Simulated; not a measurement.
Species: CS2, net charge 0, singlet state. SMILES: C([S-])#[S+]
Geometry: optimised at B3LYP-D3(BJ)/def2-TZVP.

Quantity: vertical electron affinity (to the doublet state of charge -1; a negative value means that the extra electron is unbound and the number depends on the basis; each state is the SCF solution reached for its spin), in eV. Cores are frozen in the correlated levels unless marked. Open shells are spin-unrestricted. Spin-orbit coupling is left out. Non-relativistic. Anions need diffuse functions: aug- sets have them; def2-D sets add few. 

| level | program | vertical electron affinity (eV) |
|---|---|---|
| r2SCAN/def2-TZVPD | unnamed code | 0.05 |
| B3LYP/def2-TZVPD | unnamed code | 0.13 |
| PBE0/def2-TZVPD | unnamed code | 0.14 |
| BHLYP/def2-TZVPD | unnamed code | 0.17 |
| CAM-B3LYP/def2-TZVPD | unnamed code | 0.23 |
| wB97X-V/def2-TZVPD | unnamed code | 0.15 |
| wB97X/def2-TZVPD | unnamed code | 0.19 |
| CCSD/aug-cc-pV(D+d)Z | unnamed code | -0.17 |
| CCSD(T)/aug-cc-pV(D+d)Z | unnamed code | -0.30 |
